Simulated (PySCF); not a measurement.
Cartesian coordinates in Å; atom numbers follow the order of the lines, from 1:
```xyz
7

C    -2.526    0.391    0.141
C    -1.333    0.207    0.133
C     0.001    0.001    0.124
C     1.203   -0.184    0.117
C     2.542   -0.392    0.108
N     3.679   -0.571    0.102
H    -3.562    0.553    0.148
```

Geometry: GFN2-xTB; GIAO shifts from PySCF 2.14.0 with density-fitted response routines, gas phase, non-relativistic, averaged over equivalent atoms.

At PBE0/pcSseg-1 (107 basis functions, 5.9 s wall time on 1 thread of an Arm Neoverse V2, shared host):
```json
{"atoms": "C5", "δ (ppm)": "112.3"}
{"atoms": "C1", "δ (ppm)": "76.2"}
{"atoms": "C2", "δ (ppm)": "73.6"}
{"atoms": "C3", "δ (ppm)": "71.7"}
{"atoms": "C4", "δ (ppm)": "54.8"}
{"atoms": "N6", "δ (ppm)": "308.2"}
{"atoms": "H7", "δ (ppm)": "1.34"}
```

Chemical shifts δ = σref − σ; TMS for $^{13}$C (σ = 186.93 ppm), $^{1}$H (σ = 31.72 ppm); $^{15}$N (σ = 267.73 ppm) against NH3, all at this level.

Question: What do these become at revPBE/pcSseg-1?

Answer: 
```
atoms  δ at revPBE/pcSseg-1  change
   C5                 105.5    -6.8
   C1                  69.6    -6.6
   C2                  70.6    -3.0
   C3                  66.3    -5.4
   C4                  50.0    -4.8
   N6                 301.5    -6.7
   H7                  1.13   -0.21
```

Scale: $^{13}$C (182.71 ppm), $^{1}$H (31.77 ppm) against TMS; $^{15}$N (265.38 ppm) against NH3 (reference shieldings calculated alike).

The largest change is at C5 (nitrile carbon). Cost: 107 basis functions, 9 s wall time on 1 thread of an Arm Neoverse V2, shared host. The order of the carbon signals changes between the two levels.

Experimental scales use liquid or dissolved standards, which lie at an offset from isolated NH3 (liquid NH3: subtract about 20 ppm). Unscaled 15N shifts of sp2 nitrogen often come out too high even then, by a few to some tens of ppm.
